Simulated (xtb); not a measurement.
F4Si, triplet, at the geometry of the source list (a higher spin typed on purpose: for a closed-shell molecule this is an excited state). Base run: GFN2-xTB in xtb.

The xtb input:
```
$ xtb mol.xyz --gfn 2 --uhf 2 --json

# file mol.xyz
5

F      1.53530000    -0.16180000     0.26350000
Si     0.00000000    -0.00000000     0.00000000
F     -0.31020000     1.48660000    -0.38270000
F     -0.79490000    -0.38270000     1.29400000
F     -0.43020000    -0.94220000    -1.17480000
```

Each row names what was changed in the base input (with any setting that the change needs).

```json
[
 {"change": "base", "ΔE vs base (mEh)": "0.000", "dipole (D)": "0.00", "G_solv (kcal/mol)": "-", "SCF cycles": "18"},
 {"change": "alpb = acetone", "ΔE vs base (mEh)": "2.988", "dipole (D)": "0.00", "G_solv (kcal/mol)": "1.87", "SCF cycles": "19"},
 {"change": "gbsa = thf", "ΔE vs base (mEh)": "3.336", "dipole (D)": "0.00", "G_solv (kcal/mol)": "2.09", "SCF cycles": "18"},
 {"change": "etemp = 1000", "ΔE vs base (mEh)": "-10.060", "dipole (D)": "0.00", "G_solv (kcal/mol)": "-", "SCF cycles": "17"},
 {"change": "etemp = 3000", "ΔE vs base (mEh)": "-40.620", "dipole (D)": "0.00", "G_solv (kcal/mol)": "-", "SCF cycles": "12"},
 {"change": "alpb = cs2", "ΔE vs base (mEh)": "2.052", "dipole (D)": "0.00", "G_solv (kcal/mol)": "1.29", "SCF cycles": "19"},
 {"change": "etemp = 10", "ΔE vs base (mEh)": "-4.815", "dipole (D)": "2.35", "G_solv (kcal/mol)": "-", "SCF cycles": "239"},
 {"change": "acc = 0.0001", "ΔE vs base (mEh)": "0.000", "dipole (D)": "0.00", "G_solv (kcal/mol)": "-", "SCF cycles": "26"}
]
```

ALPB and GBSA are two models with their own fitted parameters for each solvent, which aren't always the measured dielectric constant.
